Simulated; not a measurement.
The input, for the program:

```yaml
crystal:
  periodic: [false, false, false]
  atoms:
    - {symbol: B, position_ang: [0.064568, 0.023749, 1.109841]}
    - {symbol: Al, position_ang: [-0.100306, 0.032123, -0.907965]}
    - {symbol: O, position_ang: [-0.023685, -0.000301, -2.515045]}
    - {symbol: H, position_ang: [0.059423, -0.055571, 2.313169]}
basis:
  gaussian: {orbitals: cc-pVDZ}
magnetization: {spin_polarized: false, initial_magnetization: 1}
correlation: {method: ccsdt_q, electrons: outside_noble_gas}
```

```sh
$ dft run in.yaml --threads 1 --pin off --events-out ev --progress --plain --max-ram 2393MiB
```

Log:

```
886 factors; integrals over basis functions are off by at most 1.2e-7 eV
mean field evaluation 1: about -9296.2284 eV, gradient 5.4e1 eV
mean field evaluation 2: about -9296.2617 eV, gradient 5.4e1 eV
mean field evaluation 4: about -9303.3899 eV, gradient 1.3e1 eV
mean field evaluation 8: about -9304.2269 eV, gradient 1.0e0 eV
mean field evaluation 16: about -9304.2351 eV, gradient 3.6e-4 eV
mean field evaluation 32: about -9304.2344 eV, gradient 5.0e-2 eV
mean field evaluation 64: about -9304.2350 eV, gradient 4.6e-2 eV
mean field evaluation 96: about -9302.7657 eV, gradient 3.4e-3 eV
mean field evaluation 128: about -9301.4840 eV, gradient 1.8e0 eV
mean field evaluation 160: about -9302.2615 eV, gradient 1.0e0 eV
...
mean field -9304.23505354 eV, -341.9243315807 hartree, gradient 2.0e-6 eV, S^2 0.750000; 13 other end points of the search recorded, 0 dependent functions left out
...
determinant -9304.23505354 eV, -341.9243315807 hartree, with singles and doubles -9313.29296309 eV, -342.2572036168 hartree
determinant -9304.21525870 eV, -341.9236041336 hartree, with singles and doubles -9313.27650360 eV, -342.2565987417 hartree
determinant -9302.76565123 eV, -341.8703320418 hartree, with singles and doubles -9313.19072717 eV, -342.2534465161 hartree
determinant -9302.73713342 eV, -341.8692840315 hartree, with singles and doubles -9312.39128233 eV, -342.2240674601 hartree
determinant -9302.21105620 eV, -341.8499510502 hartree, with singles and doubles -9310.38540773 eV, -342.1503529282 hartree
determinant -9301.19259274 eV, -341.8125232084 hartree, with singles and doubles -9309.56012929 eV, -342.1200245048 hartree
determinant -9304.23505354 eV, -341.9243315807 hartree, with singles and doubles -9313.29445802 eV, -342.2572585546 hartree
determinant -9304.21525870 eV, -341.9236041336 hartree, with singles and doubles -9313.27796919 eV, -342.2566526011 hartree
determinant -9302.76565123 eV, -341.8703320418 hartree, with singles and doubles -9313.21497603 eV, -342.2543376453 hartree
7 core orbitals not correlated: weight in the atoms' cores, before any rotation towards them, 1.000 or more for the frozen orbitals, at most 0.000 for the correlated occupied ones
reference -9304.23505354 eV, -341.9243315807 hartree; 7, 6 occupied and 37, 38 virtual orbitals, 886 factors
second order -8.61655855 eV of doubles, -0.05059130 eV of singles
...
cycle  36  -9.49647582 eV  change    3.5e-6 eV  update   2.2e-5
cycle  37  -9.49647045 eV  change    5.4e-6 eV  update   2.7e-5
cycle  38  -9.49647140 eV  change   -9.4e-7 eV  update   1.3e-5
cycle  39  -9.49646870 eV  change    2.7e-6 eV  update   1.2e-5
cycle  40  -9.49646859 eV  change    1.1e-7 eV  update   5.2e-6
cycle  41  -9.49646968 eV  change   -1.1e-6 eV  update   4.2e-6
cycle  42  -9.49647124 eV  change   -1.6e-6 eV  update   2.8e-6
cycle  43  -9.49647182 eV  change   -5.8e-7 eV  update   2.4e-6
cycle  44  -9.49647137 eV  change    4.5e-7 eV  update   1.6e-6
cycle  45  -9.49647184 eV  change   -4.6e-7 eV  update   1.2e-6
perturbative correction -0.02506838 eV, -0.0009212461 hartree
Total energy: -9313.75659377 eV, -342.2742417299 hartree
```

Ran on 1 thread of AMD EPYC 9R45, shared host: 1.7 min wall, 0.97 GiB peak host memory.
